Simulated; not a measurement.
BaAg₂GeS₄ (I-42m, No. 121) was calculated with r²SCANh (plane waves, PAW).

Settings: plane-wave cutoff 520 eV, 6×6×6 k mesh, Fermi–Dirac smearing 0.01 eV, no spin polarisation, scalar-relativistic PAW data made under PBE.

Cell (measured lattice):

Space group I-42m (No. 121); a = 6.8280 Å, b = 6.8280 Å, c = 8.0170 Å, α = 90.00°, β = 90.00°, γ = 90.00°

| atom | site | symmetry | x | y | z |
|---|---|---|---|---|---|
| Ge | 2b | -42m | 0.0000 | 0.0000 | 0.5000 |
| Ag | 4d | -4.. | 0.0000 | 0.5000 | 0.2500 |
| S | 8i | ..m | 0.1883 | 0.1883 | 0.3440 |
| Ba | 2a | -42m | 0.0000 | 0.0000 | 0.0000 |
(The calculation used a cell of 8 atoms; values per cell refer to that cell.)

Question: Estimate the band gap, smallest direct gap on the k points sampled and direct gap at Γ that the calculation returns.

Answer: 
- band gap: 1.66 eV (on the SCF k mesh)
- smallest direct gap on the k points sampled: 2.08 eV
- direct gap at Γ: 2.83 eV

Note: cell and atoms aren't relaxed at this level (largest force component 0.03 eV/Å, pressure 0.7 GPa).

Spin–orbit coupling is not included.

Computed values are for the static lattice.

Cost on a shared machine: about 16 core-minutes (a rough figure).
